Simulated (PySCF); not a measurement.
Species: C₃H₃F₃.
Numbering: `[F:1]/[CH:2]=[CH:3]/[CH:4]([F:5])[F:6]` (hydrogens: H7 on C2; H8 on C3; H9 on C4)

The same species was optimised twice, with GFN2-xTB and with PBE0-D3(BJ)/def2-SVP (PySCF), and the same property calculations (PySCF, gas phase) were run on both structures.

```json
{"coordinate": "F1–C2 (Å)", "GFN2-xTB": "1.331", "PBE0-D3(BJ)/def2-SVP": "1.323", "change": "-0.008"}
{"coordinate": "C2=C3 (Å)", "GFN2-xTB": "1.320", "PBE0-D3(BJ)/def2-SVP": "1.328", "change": "+0.008"}
{"coordinate": "C3–C4 (Å)", "GFN2-xTB": "1.496", "PBE0-D3(BJ)/def2-SVP": "1.490", "change": "-0.006"}
{"coordinate": "C4–F5 (Å)", "GFN2-xTB": "1.358", "PBE0-D3(BJ)/def2-SVP": "1.354", "change": "-0.004"}
{"coordinate": "C4–F6 (Å)", "GFN2-xTB": "1.353", "PBE0-D3(BJ)/def2-SVP": "1.353", "change": "0.000"}
{"coordinate": "F5–C4–F6 (°)", "GFN2-xTB": "106.3", "PBE0-D3(BJ)/def2-SVP": "107.9", "change": "+1.6"}
{"coordinate": "C3–C4–F6 (°)", "GFN2-xTB": "112.1", "PBE0-D3(BJ)/def2-SVP": "111.1", "change": "-1.0"}
{"coordinate": "F1–C2–C3 (°)", "GFN2-xTB": "121.6", "PBE0-D3(BJ)/def2-SVP": "122.3", "change": "+0.7"}
{"coordinate": "C2–C3–C4 (°)", "GFN2-xTB": "122.7", "PBE0-D3(BJ)/def2-SVP": "122.2", "change": "-0.5"}
{"coordinate": "C3–C4–F5 (°)", "GFN2-xTB": "110.6", "PBE0-D3(BJ)/def2-SVP": "110.1", "change": "-0.5"}
{"coordinate": "C2–C3–C4–F5 (°)", "GFN2-xTB": "-120", "PBE0-D3(BJ)/def2-SVP": "-122", "change": "-2"}
```

Rotational constants: A = 8599, B = 1863, C = 1620 MHz (GFN2-xTB) against A = 8542, B = 1881, C = 1630 MHz (PBE0-D3(BJ)/def2-SVP). Point groups within 0.08 Å: C1 and C1.

On the GFN2-xTB structure: lowest singlet, TDDFT (eV) 7.54 [CAM-B3LYP/def2-SVPD]; lowest triplet, Tamm–Dancoff (eV) 4.43 [CAM-B3LYP/def2-SVPD]; isotropic polarisability (au) 40.1 [CAM-B3LYP/def2-SVPD]; HOMO (eV) -9.74 [CAM-B3LYP/def2-SVPD]; LUMO (eV) 0.56 [CAM-B3LYP/def2-SVPD]; dipole (D) 1.51 [CAM-B3LYP/def2-SVPD]; HOMO (eV) -8.23 [PBE0/pcSseg-1]; LUMO (eV) -0.34 [PBE0/pcSseg-1]; dipole (D) 1.42 [PBE0/pcSseg-1]; GIAO shielding of F1 (ppm) 289.5 [PBE0/pcSseg-1]; GIAO shielding of C2 (ppm) 21.5 [PBE0/pcSseg-1]; GIAO shielding of C3 (ppm) 73.0 [PBE0/pcSseg-1]; GIAO shielding of C4 (ppm) 68.7 [PBE0/pcSseg-1]; GIAO shielding of F5/F6 (mean) (ppm) 312.3 [PBE0/pcSseg-1].

What do these properties become on the PBE0-D3(BJ)/def2-SVP structure?

```tsv
property	level	on GFN2-xTB	on PBE0-D3(BJ)/def2-SVP	change
lowest singlet, TDDFT (eV)	CAM-B3LYP/def2-SVPD	7.54	7.48	-0.06
lowest triplet, Tamm–Dancoff (eV)	CAM-B3LYP/def2-SVPD	4.43	4.37	-0.06
isotropic polarisability (au)	CAM-B3LYP/def2-SVPD	40.1	40.3	+0.2
HOMO (eV)	CAM-B3LYP/def2-SVPD	-9.74	-9.66	+0.08
LUMO (eV)	CAM-B3LYP/def2-SVPD	0.56	0.58	+0.02
dipole (D)	CAM-B3LYP/def2-SVPD	1.51	1.51	0.00
energy, GFN2-xTB geometry as zero (kcal/mol)	CAM-B3LYP/def2-SVPD	0.0	-0.1	-0.1
HOMO (eV)	PBE0/pcSseg-1	-8.23	-8.15	+0.08
LUMO (eV)	PBE0/pcSseg-1	-0.34	-0.33	+0.01
dipole (D)	PBE0/pcSseg-1	1.42	1.42	0.00
energy, GFN2-xTB geometry as zero (kcal/mol)	PBE0/pcSseg-1	0.0	-0.1	-0.1
GIAO shielding of F1 (ppm)	PBE0/pcSseg-1	289.5	289.7	+0.2
GIAO shielding of C2 (ppm)	PBE0/pcSseg-1	21.5	20.1	-1.4
GIAO shielding of C3 (ppm)	PBE0/pcSseg-1	73.0	72.0	-1.0
GIAO shielding of C4 (ppm)	PBE0/pcSseg-1	68.7	69.5	+0.8
GIAO shielding of F5/F6 (mean) (ppm)	PBE0/pcSseg-1	312.3	313.5	+1.2
```

The heavy atoms differ by 0.019 Å rms after alignment. Among bonds between heavy atoms F1–C2 and C2=C3 change most and about equally (-0.008 to +0.008 Å). Changes are differences of the printed values. Neither structure is proved a minimum here.

Conformer computed: `[F:1]/[CH:2]=[CH:3]/[CH:4]([F:5])[F:6]`: C2–C3–C4–F5 -122°.

Wall time of the runs with 9 atoms in the input: PBE0/pcSseg-1 NMR shielding (2 runs), 7.7 to 13 s each; PBE0-D3(BJ)/def2-SVP geometry optimisation, 28 s; TDDFT CAM-B3LYP/def2-SVPD (2 runs), 31 to 38 s each. They ran on one thread of Arm Neoverse N1 or Arm Neoverse V1 (where recorded). The times give a sense of scale, and aren't a controlled comparison. Some hosts were shared, so the times are rough.
